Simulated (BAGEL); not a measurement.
**C3H3FN+ (SMILES C[c+]1nc1F): PBE0/cc-pVDZ (density fitting with qzvpp-jkfit)**

What is the energy change on altering one bond length of C3H3FN+ at PBE0/cc-pVDZ (density fitting with qzvpp-jkfit)? 

The calculation is run with BAGEL 1.2.2.

1 further run of the same task is left out (set aside as unsound or not needed). Runs told in other sessions of the task aren't counted.

## (1) The molecule

C3H3FN+: 8 atoms, total charge +1, spin state singlet. As SMILES, `C[c+]1nc1F`. The shape is that of a GFN2-xTB optimisation.

Bond lengths: C1–C2 1.407 Å, C2–N3 1.370 Å, C2–C4 1.385 Å, N3–C4 1.315 Å, C4–F5 1.251 Å, C1–H6 1.090 Å, C1–H7 1.102 Å, C1–H8 1.102 Å. Some angles: C1–C2–N3 145.5°, C1–C2–C4 157.4°, N3–C2–C4 57.0°, C2–N3–C4 62.0°, C2–C4–N3 60.9°, C2–C4–F5 153.4°, N3–C4–F5 145.6°, C2–C1–H6 114.0°, C2–C1–H7 109.3°, C2–C1–H8 109.1°.

## (2) The energy at PBE0/cc-pVDZ (density fitting with qzvpp-jkfit)

File dft.json:

```json
{ "bagel": [

{
  "title": "molecule",
  "basis": "cc-pvdz.json",
  "df_basis": "qzvpp-jkfit",
  "angstrom": "true",
  "geometry": [
    { "atom": "C", "xyz": [      -0.832700,      -0.532420,       0.544270 ] },
    { "atom": "C", "xyz": [       0.268230,      -0.014620,      -0.162890 ] },
    { "atom": "N", "xyz": [       1.412850,      -0.319110,      -0.852260 ] },
    { "atom": "C", "xyz": [       1.090790,       0.949520,      -0.721740 ] },
    { "atom": "F", "xyz": [       1.413460,       2.129180,      -0.984680 ] },
    { "atom": "H", "xyz": [      -1.503420,       0.229600,       0.940930 ] },
    { "atom": "H", "xyz": [      -0.471850,      -1.203580,       1.340210 ] },
    { "atom": "H", "xyz": [      -1.377350,      -1.238560,      -0.103830 ] }
  ]
},

{ "title": "ks", "xc_func": "pbe0", "charge": 1 },

{ "title": "print", "file": "orbitals.molden", "orbitals": "true" }

]}
```

The basis set cc-pVDZ is read from a file made from the Basis Set Exchange's data (not shown).

The run is started by

```sh
$ BAGEL_NUM_THREADS=1 BAGEL dft.json > dft.out
```

The log of the run:

```text
* using 1 threads per process

  ===============================================================
  ===============================================================

  *** Geometry ***

  { "atom" : "C", "xyz" : [     -1.573575,     -1.006128,      1.028521 ] },
  { "atom" : "C", "xyz" : [      0.506881,     -0.027628,     -0.307817 ] },
  { "atom" : "N", "xyz" : [      2.669900,     -0.603031,     -1.610538 ] },
  { "atom" : "C", "xyz" : [      2.061294,      1.794333,     -1.363891 ] },
  { "atom" : "F", "xyz" : [      2.671052,      4.023567,     -1.860776 ] },
  { "atom" : "H", "xyz" : [     -2.841052,      0.433881,      1.778100 ] },
  { "atom" : "H", "xyz" : [     -0.891667,     -2.274437,      2.532630 ] },
  { "atom" : "H", "xyz" : [     -2.602814,     -2.340539,     -0.196210 ] },

  Number of auxiliary basis functions:      433

  Since a DF basis is specified, we compute 2- and 3-index integrals:
    o Being stored without compression. Storage requirement is 0.025 GB

  Number of basis functions:       85
  Number of electrons      :       37

    * METHOD: MOLECULE                             0.18

  *** Kohn-Sham DFT ***

    * Removing 14804 points whose weight is below 1.00e-10
    * Grid points: 104444

  === Nuclear Repulsion ===
   154.7415038791

       - DIIS with orbital gradients will be used.

  === KS iteration (pbe0 / cc-pvdz.json) ===
      0       -227.88612750          0.12654573           0.30
      1       -159.07573929          0.16764313           0.31
      2       -178.86725991          0.16419392           0.36
      3       -254.64007131          0.09902325           0.27
      4       -267.30629875          0.07266747           0.27
      5       -269.61809092          0.02723910           0.31
      6       -269.79905096          0.01983724           0.47
      7       -270.01949689          0.00608101           0.25
      8       -270.02986585          0.00426870           0.28
      9       -270.03789203          0.00092133           0.25
     10       -270.03824528          0.00026800           0.25
     11       -270.03828508          0.00011044           0.25
     12       -270.03829068          0.00003264           0.26
     13       -270.03829072          0.00003179           0.26
     14       -270.03829133          0.00000308           0.25
     15       -270.03829134          0.00000089           0.25
     16       -270.03829134          0.00000026           0.25
     17       -270.03829134          0.00000013           0.25
     18       -270.03829134          0.00000005           0.25
     19       -270.03829134          0.00000002           0.25
     20       -270.03829134          0.00000001           0.26
     21       -270.03829134          0.00000000           0.27
    * SCF iteration converged.

    * Permanent dipole moment:
           (    0.953588,     0.407404,    -0.602905) a.u.

    * METHOD: KS                                   6.65

    * METHOD: PRINT                                0.02

  ===============================================================
```

Run time: 7.2 s. Hardware: 1 thread of Arm Neoverse V2, shared host; peak memory 0.4 GiB.

## (3) The distorted shape, same level

File job.json:

```json
{ "bagel": [

{
  "title": "molecule",
  "basis": "cc-pvdz.json",
  "df_basis": "qzvpp-jkfit",
  "angstrom": true,
  "geometry": [
    { "atom": "C", "xyz": [      -1.121372,       0.004493,      -0.092464 ] },
    { "atom": "C", "xyz": [      -0.020442,       0.522293,      -0.799624 ] },
    { "atom": "N", "xyz": [       1.124178,       0.217803,      -1.488994 ] },
    { "atom": "C", "xyz": [       0.802118,       1.486433,      -1.358474 ] },
    { "atom": "F", "xyz": [       1.124788,       2.666093,      -1.621414 ] },
    { "atom": "H", "xyz": [      -1.792092,       0.766513,       0.304196 ] },
    { "atom": "H", "xyz": [      -0.471850,      -1.203580,       1.340210 ] },
    { "atom": "H", "xyz": [      -1.666022,      -0.701647,      -0.740564 ] }
  ]
},

{ "title": "ks", "xc_func": "pbe0", "charge": 1 },

{ "title": "print", "file": "orbitals.molden", "orbitals": true }

]}
```

The basis set cc-pVDZ is read from a file made from the Basis Set Exchange's data (not shown).

The run is started by

```sh
$ BAGEL_NUM_THREADS=1 BAGEL job.json > job.out
```

The log of the run:

```text
* using 1 threads per process

  ===============================================================
  ===============================================================

  *** Geometry ***

  { "atom" : "C", "xyz" : [     -2.119086,      0.008491,     -0.174732 ] },
  { "atom" : "C", "xyz" : [     -0.038630,      0.986991,     -1.511070 ] },
  { "atom" : "N", "xyz" : [      2.124389,      0.411588,     -2.813791 ] },
  { "atom" : "C", "xyz" : [      1.515783,      2.808951,     -2.567144 ] },
  { "atom" : "F", "xyz" : [      2.125541,      5.038186,     -3.064028 ] },
  { "atom" : "H", "xyz" : [     -3.386563,      1.448500,      0.574847 ] },
  { "atom" : "H", "xyz" : [     -0.891667,     -2.274437,      2.532630 ] },
  { "atom" : "H", "xyz" : [     -3.148325,     -1.325921,     -1.399463 ] },

  Number of auxiliary basis functions:      433

  Since a DF basis is specified, we compute 2- and 3-index integrals:
    o Being stored without compression. Storage requirement is 0.025 GB

  Number of basis functions:       85
  Number of electrons      :       37

    * METHOD: MOLECULE                             0.17

  *** Kohn-Sham DFT ***

    * Removing 13912 points whose weight is below 1.00e-10
    * Grid points: 105336

  === Nuclear Repulsion ===
   152.4048746470

       - DIIS with orbital gradients will be used.

  === KS iteration (pbe0 / cc-pvdz.json) ===
      0       -228.72722516          0.12556477           0.27
      1       -159.34229077          0.16634892           0.25
      2       -180.49977044          0.16342168           0.28
      3       -255.17311518          0.09490869           0.26
      4       -266.63692585          0.07856339           0.25
      5       -269.45354541          0.02963812           0.25
      6       -269.65630757          0.02083814           0.27
      7       -269.90696570          0.00398138           0.29
      8       -269.91237765          0.00213674           0.26
      9       -269.91399002          0.00103796           0.25
     10       -269.91468214          0.00032294           0.26
     11       -269.91473620          0.00010974           0.26
     12       -269.91474274          0.00004866           0.26
     13       -269.91474408          0.00001983           0.26
     14       -269.91474424          0.00000939           0.25
     15       -269.91474428          0.00000198           0.25
     16       -269.91474429          0.00000131           0.26
     17       -269.91474429          0.00000031           0.27
     18       -269.91474429          0.00000020           0.26
     19       -269.91474429          0.00000006           0.25
     20       -269.91474429          0.00000003           0.25
     21       -269.91474429          0.00000001           0.26
    * SCF iteration converged.

    * Permanent dipole moment:
           (    0.974670,     0.671694,    -0.942296) a.u.

    * METHOD: KS                                   6.24

    * METHOD: PRINT                                0.01

  ===============================================================
```

It took 6.9 s on 1 thread of Arm Neoverse V2, shared host; peak memory 0.41 GiB.

## (4) Summary of results

At PBE0/cc-pVDZ (density fitting with qzvpp-jkfit):

| quantity | value |
| --- | --- |
| first shape: total energy | -270.03829 Eh |
| first shape: HOMO energy | -15.50 eV |
| first shape: LUMO energy | -8.54 eV |
| first shape: HOMO–LUMO gap | 6.96 eV |
| distorted shape: total energy | -269.91474 Eh |
| distorted shape: HOMO energy | -14.51 eV |
| distorted shape: LUMO energy | -9.33 eV |
| distorted shape: HOMO–LUMO gap | 5.18 eV |
| energy change with the C1–H7 bond stretched from 1.102 to 1.983 Å | 3.362 eV |

With the C1–H7 bond stretched from 1.102 to 1.983 Å the energy rises by 3.36 eV (324 kJ/mol). The first shape isn't relaxed at this level, so the change isn't measured from a minimum.
